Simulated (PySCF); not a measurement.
Gas-phase reaction: AlH3.NH3 + C5H6 (cyclopentadiene) ⇌ Al(CH3)3 + CN + CH3

Method: PySCF energies plus ideal-gas RRHO corrections (1 bar). † marks an energy on the PBE0/def2-TZVP geometry and frequencies; other levels use their own. 6-31G* has spherical d functions here. Open shells (unrestricted): CN (multiplicity 2), CH3 (multiplicity 2); the rest are closed-shell singlets. B3LYP is the form with VWN-RPA correlation. Adducts (AlH3.NH3) have no counterpoise correction, and HF, PBE, BLYP, B3LYP and PBE0 lack dispersion. Methyl groups turn as free rotors in Al(CH3)3. AlH3.NH3: computed as isolated molecules; such fragments, hydroxides, amides, oligomers or adducts are transient or little studied in the gas. The harmonic model lacks anharmonicity and excited electronic states, which grow with temperature; levels with a mode under 35 cm⁻¹ are left out.

ΔH° and ΔS° at 298 K: B3LYP/6-31G* 422 kJ, 202 J/K; BLYP/def2-TZVP† 377 kJ, 202 J/K; M06-2X/def2-TZVP† 420 kJ, 202 J/K; PBE/def2-TZVP† 428 kJ, 202 J/K; PBE0/def2-QZVP† 445 kJ, 202 J/K; PBE0/def2-SVP† 479 kJ, 202 J/K.

With the heat capacities included, give log10 K (1 bar) at 500, 800, 1200, 1600, 2500 K from B3LYP/6-31G*, BLYP/def2-TZVP†, M06-2X/def2-TZVP†, PBE/def2-TZVP†, PBE0/def2-QZVP†, PBE0/def2-SVP†.


| T (K) | B3LYP/6-31G* | BLYP/def2-TZVP† | M06-2X/def2-TZVP† | PBE/def2-TZVP† | PBE0/def2-QZVP† | PBE0/def2-SVP† |
|---|---|---|---|---|---|---|
| 500 | -33.4 | -28.7 | -33.2 | -34.0 | -35.8 | -39.4 |
| 800 | -16.9 | -13.9 | -16.7 | -17.2 | -18.3 | -20.6 |
| 1200 | -7.8 | -5.8 | -7.6 | -8.0 | -8.7 | -10.2 |
| 1600 | -3.4 | -1.8 | -3.2 | -3.5 | -4.0 | -5.2 |
| 2500 | 1.2 | 2.3 | 1.4 | 1.2 | 0.8 | 0.1 |
